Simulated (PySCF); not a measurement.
# AlNH2Cl (SMILES [NH2][Al][Cl]) at UPBE0/cc-pVTZ

Aim: the vertical doublet–quartet gap of AlNH2Cl at UPBE0/cc-pVTZ, from 2 runs. The job is set up through a Python script.

Program for the calculation: PySCF 2.14.0.

**1. Starting point**

The species is AlNH2Cl (5 atoms), meant as a doublet with charge 0. SMILES: `[NH2][Al][Cl]`. The shape is that of a PBE0-D4/def2-TZVP optimisation. This is one conformer, not always the lowest.

Bond lengths: N1–Al2 1.765 Å, Al2–Cl3 2.116 Å, N1–H4 1.007 Å, N1–H5 1.009 Å. Angles: N1–Al2–Cl3 116.7°, Al2–N1–H4 124.9°, Al2–N1–H5 124.1°, H4–N1–H5 111.0°.

**2. The energy at UPBE0/cc-pVTZ**

File run.py:

```python
# [NH2][Al][Cl]
from pyscf import gto, dft

mol = gto.M(
    atom='''
N     -0.549400     0.461700    -0.232000
Al     0.402600    -0.291600     1.049100
Cl     1.907000    -1.649700     0.440800
H     -1.293600     1.123300    -0.083500
H     -0.416600     0.282700    -1.215900
''',
    max_memory=1860,
    verbose=3,
    spin=1,
    basis='cc-pvtz',
)

mf = dft.UKS(mol)
mf.xc = 'pbe0'
mf.grids.level = 8
mf.conv_tol = 1e-10
mf.kernel()
if not mf.converged:
    mf = mf.newton().run(mf.mo_coeff, mf.mo_occ)

e_tot = mf.e_tot
print('E = %.10f Eh' % e_tot)
```

Command:

```sh
$ OMP_NUM_THREADS=1 python run.py
```

Output:

```text
converged SCF energy = -758.376918316639  <S^2> = 0.75210048  2S+1 = 2.0020994
E = -758.3769183166 Eh
```

It took 48 s on 1 thread of Intel Xeon Platinum 8488C (Sapphire Rapids), shared host; peak memory 0.75 GiB.

**3. The quartet, same level**

File job.py:

```python
from pyscf import gto, dft

molecule = gto.M(
    atom=[
    ('N', (-0.549400, 0.461700, -0.232000)),
    ('Al', (0.402600, -0.291600, 1.049100)),
    ('Cl', (1.907000, -1.649700, 0.440800)),
    ('H', (-1.293600, 1.123300, -0.083500)),
    ('H', (-0.416600, 0.282700, -1.215900)),
],
    basis='cc-pvtz',
    verbose=3,
    max_memory=1860,
    charge=0,
    spin=3,
)

mf = dft.UKS(molecule, xc='pbe0')
mf.conv_tol = 1e-10
mf.grids.level = 8
mf.kernel()
if not mf.converged:
    mf = mf.newton().run(mf.mo_coeff, mf.mo_occ)

e_final = mf.e_tot
print('Final energy', e_final)
```

Command:

```sh
$ OMP_NUM_THREADS=1 python job.py
```

Output:

```text
WARN: HOMO -0.0420429666787481 >= LUMO -0.330333152479193

WARN: HOMO -0.104340475807902 >= LUMO -0.22506194590032

WARN: HOMO -0.101043084377068 >= LUMO -0.235391633647616

WARN: HOMO -0.107091047908094 >= LUMO -0.251295560669515

WARN: HOMO -0.107392840000527 >= LUMO -0.239021797681595

WARN: HOMO -0.106581490108914 >= LUMO -0.238404433770111

WARN: HOMO -0.107361848050729 >= LUMO -0.238321954008148

WARN: HOMO -0.107212086849051 >= LUMO -0.2381266124862

WARN: HOMO -0.107259258892336 >= LUMO -0.238119428352705

WARN: HOMO -0.107279871243824 >= LUMO -0.238129756416132

WARN: HOMO -0.107290946436057 >= LUMO -0.238141965331232

WARN: HOMO -0.107289152006347 >= LUMO -0.238140781749715

WARN: HOMO -0.107289593758466 >= LUMO -0.238140307037641

WARN: HOMO -0.107289325083809 >= LUMO -0.238139664081398

converged SCF energy = -758.188526374211  <S^2> = 3.7549963  2S+1 = 4.0024974
Final energy -758.1885263742106
```

Wall time 55 s (1 thread of Intel Xeon Platinum 8488C (Sapphire Rapids), shared host); peak memory 0.75 GiB.

**4. What came out**

At UPBE0/cc-pVTZ:

```
                                        quantity          value
                           doublet: total energy  -758.37692 Eh
                          doublet: dipole moment         2.36 D
     doublet: HOMO energy (highest over α and β)       -6.13 eV
      doublet: LUMO energy (lowest over α and β)       -2.61 eV
                                   doublet: ⟨S²⟩          0.752
                           quartet: total energy  -758.18853 Eh
                          quartet: dipole moment         6.58 D
     quartet: HOMO energy (highest over α and β)       -2.92 eV
                                   quartet: ⟨S²⟩          3.755
vertical energy of the quartet above the doublet       5.126 eV
```

At this shape the quartet lies 5.13 eV (118 kcal/mol) above the doublet. Mulliken charges (doublet) run from -0.30 on N1 to +0.27 on Al2.
